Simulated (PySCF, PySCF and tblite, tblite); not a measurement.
# C₅H₁₁N: a scan of pseudorotation, part 3 of 4

PySCF and tblite. Atoms count from 0. The steps go on from the part before.

## Step 14: Couplings, coordinate held at 359.9: B3LYP/6-31G*+pcJ-1

Job settings and geometry (Å):

```
{"job": {"kind": "j", "xc": "B3LYP", "basis": {"default": "6-31G*", "H": "pcJ-1"}, "nuclei": ["H"], "every": 4, "pop": false}, "charge": 0, "multiplicity": 1}
C      1.940488    -0.156475    -0.675781
N      0.833889    -0.164644     0.248835
C      0.141985     1.120161     0.336140
C     -1.346241     0.792384     0.453813
C     -1.461927    -0.489504    -0.364613
C     -0.163495    -1.207598     0.007277
H      2.647395     0.614156    -0.368528
H      1.639237     0.043916    -1.717889
H      2.445699    -1.120770    -0.636984
H      0.516153     1.679352     1.198502
H      0.320878     1.723646    -0.566476
H     -1.606586     0.593041     1.493413
H     -1.975058     1.599051     0.081352
H     -1.475862    -0.256511    -1.430988
H     -2.348764    -1.072665    -0.124045
H     -0.299414    -1.773536     0.936721
H      0.165389    -1.900930    -0.769456
```

Output:

```text
coarse grid: 13312 points
cycle   1  E = -251.8985380282  dE =  6.040e-01  |g| = 4.234e-01  |ddm| = 3.318e+00
cycle   2  E = -251.8762561373  dE =  2.228e-02  |g| = 5.266e-01  |ddm| = 1.069e+00
cycle   3  E = -251.9493143043  dE = -7.306e-02  |g| = 6.330e-02  |ddm| = 6.228e-01
cycle   4  E = -251.9499979607  dE = -6.837e-04  |g| = 2.701e-02  |ddm| = 7.176e-02
cycle   5  E = -251.9501448611  dE = -1.469e-04  |g| = 7.230e-03  |ddm| = 2.753e-02
cycle   6  E = -251.9501556686  dE = -1.081e-05  |g| = 1.458e-03  |ddm| = 8.156e-03
cycle   7  E = -251.9501561793  dE = -5.108e-07  |g| = 3.002e-04  |ddm| = 1.562e-03
final grid: 126128 points
cycle   8  E = -251.9034226641  dE = -4.739e-05  |g| = 7.104e-03  |ddm| = 2.846e-02
cycle   9  E = -251.9034159414  dE =  6.723e-06  |g| = 8.737e-03  |ddm| = 1.471e-02
cycle  10  E = -251.9034360083  dE = -2.007e-05  |g| = 4.932e-04  |ddm| = 8.473e-03
cycle  11  E = -251.9034360499  dE = -4.159e-08  |g| = 2.433e-04  |ddm| = 6.313e-04
cycle  12  E = -251.9034360622  dE = -1.236e-08  |g| = 5.160e-05  |ddm| = 2.245e-04
cycle  13  E = -251.9034360628  dE = -5.185e-10  |g| = 1.675e-05  |ddm| = 6.760e-05
converged SCF energy = -251.9034360628

Indirect spin-spin couplings (Hz)
  i      j    bonds     total        FC       PSO       DSO        SD
  6 H    7 H    2    -10.714   -10.228     1.845    -2.332         -
  6 H    8 H    2    -14.702   -14.152     1.932    -2.483         -
  6 H   10 H    4      0.719     0.473    -0.521     0.768         -
  6 H   11 H    5     -0.341     0.001     0.852    -1.194         -
  6 H   12 H    5     -0.312    -0.001     0.785    -1.095         -
  6 H   13 H    5     -0.375    -0.050     0.698    -1.023         -
  6 H   15 H    4     -0.834    -0.314     1.213    -1.733         -
  6 H   16 H    4     -0.292     0.263     1.200    -1.756         -
  7 H    8 H    2    -10.059    -9.554     1.864    -2.369         -
  7 H    9 H    4     -0.483    -0.019     1.026    -1.490         -
  7 H   10 H    4      0.776     0.285    -1.119     1.610         -
  7 H   12 H    5     -0.303    -0.097     0.431    -0.637         -
  7 H   13 H    5      0.233    -0.061    -0.818     1.112         -
  7 H   14 H    5     -0.307     0.032     0.761    -1.100         -
  7 H   15 H    4     -0.617    -0.041     1.261    -1.836         -
  7 H   16 H    4      0.290     0.025    -0.604     0.870         -
  8 H    9 H    4     -1.014    -0.497     1.138    -1.656         -
  8 H   10 H    4     -0.637    -0.074     1.191    -1.755         -
  8 H   11 H    5     -0.279     0.105     0.930    -1.313         -
  8 H   12 H    5     -0.234     0.209     1.046    -1.489         -
  8 H   14 H    5     -0.281     0.076     0.878    -1.234         -
  8 H   15 H    4      0.258     0.431     0.325    -0.497         -
  8 H   16 H    4      0.623     0.154    -1.015     1.484         -
  9 H   10 H    2     -9.289    -8.980     1.616    -1.925         -
  9 H   11 H    3      8.703     8.597    -0.120     0.225         -
  9 H   12 H    3      0.045     0.416     0.835    -1.206         -
  9 H   13 H    4     -0.973    -0.366     1.324    -1.931         -
  9 H   15 H    4     -0.681    -0.334     0.703    -1.050         -
  9 H   16 H    4     -0.862    -0.188     1.526    -2.201         -
 10 H   11 H    3     11.341    12.206     1.693    -2.558         -
 10 H   12 H    3      7.187     7.044    -0.161     0.304         -
 10 H   14 H    4     -1.281    -0.707     1.266    -1.840         -
 10 H   15 H    4     -0.511     0.168     1.520    -2.198         -
 10 H   16 H    4     -0.778    -0.369     0.837    -1.246         -
 11 H   12 H    2    -12.420   -12.041     1.918    -2.296         -
 11 H   13 H    3     13.038    13.943     1.827    -2.732         -
 11 H   14 H    3      6.732     6.695     0.066    -0.030         -
 11 H   16 H    4     -1.011    -0.399     1.288    -1.900         -
 12 H   13 H    3      6.859     6.828     0.054    -0.023         -
 12 H   14 H    3      0.311     0.671     0.774    -1.134         -
 12 H   15 H    4     -0.968    -0.384     1.291    -1.874         -
 12 H   16 H    4      0.596     1.161     1.312    -1.877         -
 13 H   14 H    2    -12.262   -11.909     1.893    -2.247         -
 13 H   15 H    3     12.291    13.168     1.750    -2.626         -
 13 H   16 H    3      8.844     8.742    -0.142     0.245         -
 14 H   15 H    3      6.306     6.194    -0.033     0.145         -
 14 H   16 H    3      0.131     0.485     0.765    -1.119         -
 15 H   16 H    2    -11.352   -11.019     1.647    -1.981         -
```

It took 25 s on 1 thread of Intel Xeon Platinum 8488C, shared host; peak memory 0.88 GiB.

In short: HOMO -5.34 eV, LUMO 1.26 eV; dipole 0.81 D.

## Step 15: Couplings, coordinate held at 72.1: B3LYP/6-31G*+pcJ-1

Job settings and geometry (Å):

```
{"job": {"kind": "j", "xc": "B3LYP", "basis": {"default": "6-31G*", "H": "pcJ-1"}, "nuclei": ["H"], "every": 4, "pop": false}, "charge": 0, "multiplicity": 1}
C      1.662411    -0.029851    -0.950713
N      0.956583    -0.202361     0.303570
C      0.216602     0.983334     0.712355
C     -1.217106     0.869861     0.135657
C     -1.314293    -0.580662    -0.356491
C     -0.060647    -1.239638     0.245548
H      2.413007     0.749462    -0.823791
H      1.013167     0.245079    -1.793699
H      2.174057    -0.960340    -1.194447
H      0.176575     0.984931     1.805610
H      0.730393     1.887623     0.388655
H     -1.957803     1.082415     0.904604
H     -1.367586     1.575677    -0.680406
H     -1.275481    -0.626633    -1.445173
H     -2.226997    -1.074699    -0.029404
H     -0.265143    -1.559452     1.271506
H      0.289671    -2.098989    -0.325152
```

Output:

```text
coarse grid: 13312 points
cycle   1  E = -251.8964392712  dE =  5.906e-01  |g| = 4.220e-01  |ddm| = 3.315e+00
cycle   2  E = -251.8781065639  dE =  1.833e-02  |g| = 5.102e-01  |ddm| = 1.029e+00
cycle   3  E = -251.9468582613  dE = -6.875e-02  |g| = 6.060e-02  |ddm| = 5.863e-01
cycle   4  E = -251.9475182252  dE = -6.600e-04  |g| = 2.248e-02  |ddm| = 6.796e-02
cycle   5  E = -251.9476118343  dE = -9.361e-05  |g| = 8.733e-03  |ddm| = 2.602e-02
cycle   6  E = -251.9476279568  dE = -1.612e-05  |g| = 1.245e-03  |ddm| = 8.904e-03
cycle   7  E = -251.9476283335  dE = -3.767e-07  |g| = 2.869e-04  |ddm| = 1.433e-03
final grid: 126128 points
cycle   8  E = -251.9022753722  dE = -5.236e-05  |g| = 7.525e-03  |ddm| = 3.106e-02
cycle   9  E = -251.9022678952  dE =  7.477e-06  |g| = 9.280e-03  |ddm| = 1.526e-02
cycle  10  E = -251.9022904098  dE = -2.251e-05  |g| = 5.351e-04  |ddm| = 8.769e-03
cycle  11  E = -251.9022904680  dE = -5.827e-08  |g| = 1.713e-04  |ddm| = 6.751e-04
cycle  12  E = -251.9022904739  dE = -5.889e-09  |g| = 6.202e-05  |ddm| = 1.692e-04
cycle  13  E = -251.9022904748  dE = -8.448e-10  |g| = 1.229e-05  |ddm| = 6.467e-05
converged SCF energy = -251.9022904748

Indirect spin-spin couplings (Hz)
  i      j    bonds     total        FC       PSO       DSO        SD
  6 H    7 H    2    -10.535   -10.079     1.816    -2.272         -
  6 H    8 H    2    -14.861   -14.330     1.910    -2.441         -
  6 H   10 H    4      0.321    -0.220    -1.203     1.743         -
  6 H   11 H    5     -0.396     0.028     1.004    -1.428         -
  6 H   13 H    5     -0.361    -0.033     0.691    -1.019         -
  6 H   14 H    5     -0.670    -0.160     1.183    -1.693         -
  6 H   15 H    4      0.215     0.787     1.361    -1.933         -
  7 H    8 H    2    -10.496   -10.030     1.807    -2.273         -
  7 H    9 H    4     -1.229    -0.598     1.334    -1.966         -
  7 H   11 H    5     -0.494    -0.095     0.870    -1.269         -
  7 H   12 H    5      0.343     0.019    -0.902     1.225         -
  7 H   13 H    5      0.525    -0.125    -1.659     2.310         -
  7 H   14 H    5     -0.519    -0.176     0.771    -1.115         -
  7 H   15 H    4     -1.165    -0.521     1.347    -1.992         -
  8 H    9 H    4      0.325     0.890     1.342    -1.906         -
  8 H   10 H    4      0.218     0.777     1.180    -1.738         -
  8 H   11 H    5     -0.570    -0.080     1.166    -1.656         -
  8 H   12 H    5     -0.337     0.043     0.810    -1.190         -
  8 H   14 H    5     -0.361     0.036     0.923    -1.319         -
  8 H   15 H    4      0.209     0.627     0.894    -1.312         -
  8 H   16 H    4      0.352    -0.201    -1.223     1.776         -
  9 H   10 H    2    -13.259   -12.909     1.657    -2.007         -
  9 H   11 H    3     11.622    11.364    -0.348     0.607         -
  9 H   12 H    3      7.871     8.622     1.506    -2.257         -
  9 H   13 H    4     -0.998    -0.361     1.436    -2.073         -
  9 H   14 H    4     -0.799    -0.459     0.711    -1.052         -
  9 H   16 H    4     -0.890    -0.244     1.333    -1.979         -
 10 H   11 H    3      2.069     2.603     1.090    -1.624         -
 10 H   12 H    3     10.381    10.181    -0.280     0.480         -
 10 H   13 H    4     -0.571    -0.179     0.748    -1.139         -
 10 H   14 H    4     -1.179    -0.562     1.408    -2.025         -
 10 H   15 H    4     -0.810    -0.143     1.371    -2.037         -
 10 H   16 H    4      1.401     2.055     1.481    -2.134         -
 11 H   12 H    2    -13.220   -12.886     1.896    -2.230         -
 11 H   13 H    3      7.866     8.637     1.527    -2.297         -
 11 H   14 H    3     11.477    11.334    -0.191     0.335         -
 11 H   15 H    4     -0.344    -0.285     0.064    -0.122         -
 11 H   16 H    4     -1.276    -0.664     1.335    -1.948         -
 12 H   13 H    3     13.401    13.197    -0.349     0.554         -
 12 H   14 H    3      1.889     2.482     1.179    -1.772         -
 12 H   15 H    4     -1.070    -0.450     1.398    -2.019         -
 13 H   14 H    2    -12.918   -12.600     1.874    -2.192         -
 13 H   15 H    3     12.031    12.905     1.714    -2.588         -
 13 H   16 H    3      7.919     7.809    -0.127     0.237         -
 14 H   15 H    3      7.595     7.465    -0.086     0.217         -
 14 H   16 H    3      0.189     0.537     0.782    -1.130         -
 15 H   16 H    2    -12.722   -12.355     1.663    -2.030         -
```

Wall time 24 s (1 thread of Intel Xeon Platinum 8488C, shared host); peak memory 0.88 GiB.

In short: HOMO -5.59 eV, LUMO 1.12 eV; dipole 0.86 D.

## Step 16: Couplings, coordinate held at 143.9: B3LYP/6-31G*+pcJ-1

Job settings and geometry (Å):

```
{"job": {"kind": "j", "xc": "B3LYP", "basis": {"default": "6-31G*", "H": "pcJ-1"}, "nuclei": ["H"], "every": 4, "pop": false}, "charge": 0, "multiplicity": 1}
C      1.798747     0.052807    -0.816618
N      0.902509    -0.206598     0.290436
C      0.129889     0.960725     0.696063
C     -1.188244     0.883858    -0.079399
C     -1.477228    -0.615179    -0.034062
C     -0.074987    -1.260747     0.007089
H      2.504312     0.829299    -0.523661
H      1.287423     0.371465    -1.737510
H      2.363244    -0.854245    -1.030541
H     -0.070229     0.874410     1.769596
H      0.686718     1.879607     0.516785
H     -1.978469     1.481086     0.370465
H     -1.038684     1.219970    -1.107149
H     -2.055528    -0.956490    -0.891088
H     -2.030793    -0.859352     0.873088
H     -0.019408    -2.012935     0.800026
H      0.163546    -1.752576    -0.938499
```

Output:

```text
coarse grid: 13312 points
cycle   1  E = -251.8959055427  dE =  5.931e-01  |g| = 4.231e-01  |ddm| = 3.312e+00
cycle   2  E = -251.8763552207  dE =  1.955e-02  |g| = 5.159e-01  |ddm| = 1.049e+00
cycle   3  E = -251.9466253033  dE = -7.027e-02  |g| = 6.143e-02  |ddm| = 6.006e-01
cycle   4  E = -251.9472869631  dE = -6.617e-04  |g| = 2.453e-02  |ddm| = 6.966e-02
cycle   5  E = -251.9474034785  dE = -1.165e-04  |g| = 8.191e-03  |ddm| = 2.700e-02
cycle   6  E = -251.9474176000  dE = -1.412e-05  |g| = 1.325e-03  |ddm| = 8.773e-03
cycle   7  E = -251.9474180231  dE = -4.232e-07  |g| = 3.021e-04  |ddm| = 1.492e-03
final grid: 126128 points
cycle   8  E = -251.9016296584  dE = -4.772e-05  |g| = 7.274e-03  |ddm| = 2.800e-02
cycle   9  E = -251.9016227464  dE =  6.912e-06  |g| = 8.940e-03  |ddm| = 1.494e-02
cycle  10  E = -251.9016437154  dE = -2.097e-05  |g| = 4.927e-04  |ddm| = 8.530e-03
cycle  11  E = -251.9016437602  dE = -4.482e-08  |g| = 2.109e-04  |ddm| = 6.384e-04
cycle  12  E = -251.9016437693  dE = -9.077e-09  |g| = 6.112e-05  |ddm| = 2.030e-04
cycle  13  E = -251.9016437701  dE = -7.650e-10  |g| = 1.548e-05  |ddm| = 7.331e-05
converged SCF energy = -251.9016437701

Indirect spin-spin couplings (Hz)
  i      j    bonds     total        FC       PSO       DSO        SD
  6 H    7 H    2    -10.266    -9.777     1.826    -2.316         -
  6 H    8 H    2    -14.930   -14.398     1.910    -2.442         -
  6 H    9 H    4      0.290     0.643     0.749    -1.102         -
  6 H   10 H    4      0.438    -0.131    -1.244     1.812         -
  6 H   11 H    5     -0.312     0.060     0.876    -1.249         -
  6 H   13 H    5     -0.345     0.081     0.957    -1.384         -
  6 H   14 H    5     -0.289     0.153     1.076    -1.518         -
  6 H   15 H    4     -0.545    -0.008     1.248    -1.785         -
  7 H    8 H    2    -10.415    -9.938     1.837    -2.314         -
  7 H    9 H    4     -0.952    -0.324     1.338    -1.966         -
  7 H   11 H    5     -0.450    -0.141     0.704    -1.013         -
  7 H   12 H    5      0.477    -0.144    -1.597     2.218         -
  7 H   14 H    5     -0.315     0.105     0.954    -1.375         -
  7 H   15 H    4     -0.964    -0.389     1.250    -1.825         -
  7 H   16 H    4      0.192    -0.143    -0.776     1.111         -
  8 H    9 H    4     -0.261     0.291     1.318    -1.870         -
  8 H   11 H    5     -0.415     0.080     1.152    -1.646         -
  8 H   12 H    5     -0.389    -0.086     0.624    -0.927         -
  8 H   13 H    5     -0.302    -0.042     0.607    -0.866         -
  8 H   14 H    5     -0.357     0.047     0.996    -1.400         -
  8 H   16 H    4      0.428    -0.062    -1.074     1.564         -
  9 H   10 H    2    -12.378   -12.014     1.658    -2.023         -
  9 H   11 H    3      5.355     5.287     0.052     0.017         -
  9 H   12 H    3     12.639    13.545     1.781    -2.687         -
  9 H   13 H    4     -0.777    -0.182     1.325    -1.920         -
  9 H   16 H    4     -1.283    -0.601     1.472    -2.154         -
 10 H   11 H    3      0.156     0.455     0.680    -0.978         -
 10 H   12 H    3      6.764     6.717    -0.020     0.066         -
 10 H   13 H    4      0.801     1.373     1.318    -1.889         -
 10 H   14 H    4     -1.117    -0.518     1.255    -1.854         -
 10 H   15 H    4     -1.331    -0.674     1.432    -2.090         -
 10 H   16 H    4      0.345     0.934     1.306    -1.895         -
 11 H   12 H    2    -12.256   -11.922     1.884    -2.219         -
 11 H   13 H    3      0.072     0.499     0.884    -1.311         -
 11 H   14 H    3      8.474     8.379    -0.058     0.152         -
 11 H   15 H    4     -0.768    -0.276     1.135    -1.627         -
 11 H   16 H    4     -1.342    -0.749     1.354    -1.947         -
 12 H   13 H    3      9.155     9.068    -0.089     0.176         -
 12 H   14 H    3     12.329    13.200     1.749    -2.621         -
 12 H   15 H    4     -1.108    -0.479     1.405    -2.035         -
 12 H   16 H    4     -0.334    -0.242     0.079    -0.171         -
 13 H   14 H    2    -12.853   -12.500     1.909    -2.262         -
 13 H   15 H    3      1.989     2.530     1.145    -1.685         -
 13 H   16 H    3     10.328    10.111    -0.303     0.520         -
 14 H   15 H    3     12.224    11.982    -0.358     0.600         -
 14 H   16 H    3      7.594     8.342     1.463    -2.210         -
 15 H   16 H    2    -12.486   -12.162     1.643    -1.966         -
```

Wall time 25 s (1 thread of Intel Xeon Platinum 8488C, shared host); peak memory 0.91 GiB.

This run: HOMO -5.45 eV, LUMO 1.19 eV; dipole 0.89 D.

## Step 17: Couplings, coordinate held at 216.1: B3LYP/6-31G*+pcJ-1

Job settings and geometry (Å):

```
{"job": {"kind": "j", "xc": "B3LYP", "basis": {"default": "6-31G*", "H": "pcJ-1"}, "nuclei": ["H"], "every": 4, "pop": false}, "charge": 0, "multiplicity": 1}
C      2.049120    -0.110991    -0.411706
N      0.755556    -0.181144     0.215544
C      0.066439     1.104061     0.326113
C     -1.418966     0.824764     0.057097
C     -1.514908    -0.697679     0.145371
C     -0.158948    -1.127607    -0.397252
H      2.680114     0.577229     0.149473
H      2.001697     0.228784    -1.460869
H      2.508130    -1.098911    -0.389473
H      0.226779     1.495670     1.336003
H      0.461707     1.838728    -0.388832
H     -2.069698     1.327069     0.770481
H     -1.691117     1.156402    -0.945882
H     -2.346365    -1.105603    -0.426140
H     -1.608331    -1.008470     1.185576
H      0.115349    -2.145131    -0.110067
H     -0.149562    -1.062712    -1.500639
```

Output:

```text
coarse grid: 13312 points
cycle   1  E = -251.9011166287  dE =  6.084e-01  |g| = 4.225e-01  |ddm| = 3.327e+00
cycle   2  E = -251.8767954577  dE =  2.432e-02  |g| = 5.332e-01  |ddm| = 1.078e+00
cycle   3  E = -251.9516154361  dE = -7.482e-02  |g| = 6.596e-02  |ddm| = 6.365e-01
cycle   4  E = -251.9523539267  dE = -7.385e-04  |g| = 2.857e-02  |ddm| = 7.481e-02
cycle   5  E = -251.9525207485  dE = -1.668e-04  |g| = 6.518e-03  |ddm| = 2.747e-02
cycle   6  E = -251.9525292827  dE = -8.534e-06  |g| = 1.635e-03  |ddm| = 7.444e-03
final grid: 126128 points
cycle   7  E = -251.9062734941  dE = -4.208e-05  |g| = 7.798e-03  |ddm| = 2.552e-02
cycle   8  E = -251.9062639458  dE =  9.548e-06  |g| = 9.915e-03  |ddm| = 1.634e-02
cycle   9  E = -251.9062895088  dE = -2.556e-05  |g| = 5.352e-04  |ddm| = 9.558e-03
cycle  10  E = -251.9062895609  dE = -5.205e-08  |g| = 2.417e-04  |ddm| = 6.323e-04
cycle  11  E = -251.9062895731  dE = -1.227e-08  |g| = 5.259e-05  |ddm| = 2.134e-04
cycle  12  E = -251.9062895736  dE = -4.920e-10  |g| = 2.103e-05  |ddm| = 6.887e-05
converged SCF energy = -251.9062895736

Indirect spin-spin couplings (Hz)
  i      j    bonds     total        FC       PSO       DSO        SD
  6 H    7 H    2    -10.591   -10.089     1.880    -2.382         -
  6 H    8 H    2    -14.515   -13.957     1.952    -2.509         -
  6 H   10 H    4      0.986     0.747    -0.490     0.730         -
  6 H   11 H    5     -0.237     0.086     0.816    -1.139         -
  6 H   12 H    5     -0.336    -0.018     0.760    -1.078         -
  6 H   13 H    5     -0.178     0.267     1.073    -1.518         -
  6 H   14 H    5     -0.345    -0.015     0.787    -1.116         -
  6 H   15 H    4     -0.658    -0.137     1.115    -1.635         -
  6 H   16 H    4     -1.100    -0.538     1.180    -1.742         -
  7 H    8 H    2    -10.825   -10.331     1.866    -2.361         -
  7 H    9 H    4     -0.234     0.235     1.047    -1.516         -
  7 H   10 H    4      0.850     0.397    -0.992     1.445         -
  7 H   11 H    5     -0.246     0.135     0.891    -1.272         -
  7 H   13 H    5     -0.287     0.000     0.662    -0.949         -
  7 H   16 H    4      0.877     0.428    -1.037     1.487         -
  8 H    9 H    4     -1.036    -0.526     1.133    -1.642         -
  8 H   10 H    4     -0.605    -0.045     1.208    -1.768         -
  8 H   11 H    5      0.311     0.747     1.053    -1.489         -
  8 H   12 H    5     -0.488    -0.110     0.865    -1.242         -
  8 H   13 H    5     -0.205     0.128     0.836    -1.169         -
  8 H   14 H    5     -0.264     0.001     0.637    -0.902         -
  8 H   16 H    4      0.390     0.409     0.041    -0.060         -
  9 H   10 H    2     -9.460    -9.152     1.633    -1.941         -
  9 H   11 H    3      9.647     9.473    -0.203     0.377         -
  9 H   12 H    3      8.643     9.420     1.562    -2.340         -
  9 H   13 H    4     -1.157    -0.557     1.344    -1.944         -
  9 H   14 H    4     -0.240    -0.214    -0.027    -0.000         -
  9 H   15 H    4     -1.214    -0.688     1.196    -1.721         -
  9 H   16 H    4     -0.660     0.012     1.490    -2.161         -
 10 H   11 H    3      1.479     1.992     1.052    -1.565         -
 10 H   12 H    3     12.711    12.478    -0.401     0.634         -
 10 H   13 H    4     -0.411     0.099     1.162    -1.672         -
 10 H   14 H    4     -1.117    -0.491     1.380    -2.006         -
 10 H   15 H    4     -0.920    -0.257     1.468    -2.131         -
 11 H   12 H    2    -12.846   -12.492     1.900    -2.253         -
 11 H   13 H    3      0.136     0.525     0.843    -1.233         -
 11 H   14 H    3      8.205     8.134    -0.015     0.085         -
 11 H   15 H    4      0.510     1.074     1.333    -1.897         -
 11 H   16 H    4     -1.009    -0.425     1.288    -1.872         -
 12 H   13 H    3      7.940     7.862    -0.009     0.088         -
 12 H   14 H    3     12.588    13.475     1.803    -2.690         -
 12 H   15 H    4     -0.979    -0.383     1.274    -1.871         -
 13 H   14 H    2    -11.927   -11.534     1.929    -2.322         -
 13 H   15 H    3      0.213     0.527     0.705    -1.018         -
 13 H   16 H    3      4.865     4.805     0.003     0.058         -
 14 H   15 H    3      6.492     6.443    -0.000     0.049         -
 14 H   16 H    3     11.429    12.326     1.777    -2.675         -
 15 H   16 H    2     -8.249    -7.944     1.608    -1.913         -
```

It took 27 s on 1 thread of Intel Xeon Platinum 8488C, shared host; peak memory 0.88 GiB.

This run: HOMO -5.46 eV, LUMO 1.29 eV; dipole 0.61 D.

(Continued in part 4 of 4.)
